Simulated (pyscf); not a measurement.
Structures and frequencies: ωB97X-D3(BJ)/def2-SVP in PySCF.

Q: For the elementary gas-phase step H₂B–NH–NH₂ (SMILES BNN) + H₂ (SMILES [H][H]) → H₂N–NH₂ (SMILES NN) + BH₃ (SMILES B) (singlet surface; B–N, H–H broken, H–N, B–H formed), what barrier and reaction energy does ωB97M-D3(BJ)/def2-TZVP give, measured from the separated reactants?

A: ΔE‡ = 1.64 eV, ΔE = +1.49 eV. Zero-point energy shifts the barrier by +0.16 eV. It is a four-centre exchange, with an imaginary mode of 1340i cm⁻¹. On the product side the descent ends in an adduct with a B–N contact, 1.63 eV under the separated species and 1.81 eV under the saddle at ωB97X-D3(BJ)/def2-TZVP. What is counted as broken (B–N) persists as a longer contact in the product adduct; parting that adduct is a step of its own. At the saddle there is also a short B–H contact that neither side keeps. H₂B–NH–NH₂ lies 2.67 eV over its isomer H₂N–BH–NH₂ (electronic energy, ωB97M-D3(BJ)/def2-TZVP). This is the saddle that the search found; another between the same sides may lie lower.
